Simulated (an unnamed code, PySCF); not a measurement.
System: CH₂BF₂, net charge 0, doublet state. It need not be the lowest isomer of its formula. SMILES: F[B]CF
Coordinates optimised at B3LYP-D3(BJ)/def2-TZVP (unnamed code):
```
C
F 1 1.3917
H 1 1.0979 2 108.36
H 1 1.0979 3 107.31 2 -116.82
B 1 1.5706 3 109.58 4 -118.91
F 5 1.3107 1 120.78 3 58.75
```
Charge 0, spin multiplicity 2.


Property: enthalpy of formation at 298 K (from the atomisation energy, B3LYP-D3(BJ)/def2-TZVP harmonic zero-point and thermal terms from PySCF, and the atoms' enthalpies of formation in the G2/97 table, which holds older values for B and Si; no spin-orbit terms, and no core term in the frozen-core levels), in kJ/mol. Correlated levels leave the core frozen unless marked. UHF or UKS for open shells. Spin-orbit coupling is left out. No relativistic terms. The coupled-cluster limit lacks core correlation, which all-electron functionals hold. Basis-set limits of correlation are two-point, X^-3; Hartree-Fock from the larger set. The bracket is a focal-point correction in the basis named.

```tsv
level	program	enthalpy of formation at 298 K (kJ/mol)	minus last row
HF/cc-pVTZ	unnamed code	260.7	569.6
HF/def2-TZVPD	PySCF	261.4	570.3
B3LYP/def2-TZVPD	unnamed code	-313.3	-4.4
PBE0-D4/def2-TZVP	unnamed code + dftd4	-342.1	-33.2
RPA@PBE/cc-pVQZ	unnamed code	-137.5	171.4
MP2/cc-pVTZ	unnamed code	-334.7	-25.8
RI-MP2/cc-pVTZ	unnamed code	-334.5	-25.6
CCSD(T)/6-31G*	unnamed code	-149.2	159.7
RI-MP2/CBS(cc-pVTZ,cc-pVQZ)+[CCSD(T)-MP2]/cc-pVDZ	unnamed code	-312.9	-4.0
RI-MP2/CBS(cc-pVTZ,cc-pVQZ)+[CCSD(T)-MP2]/cc-pVTZ	unnamed code	-308.9	0.0
```
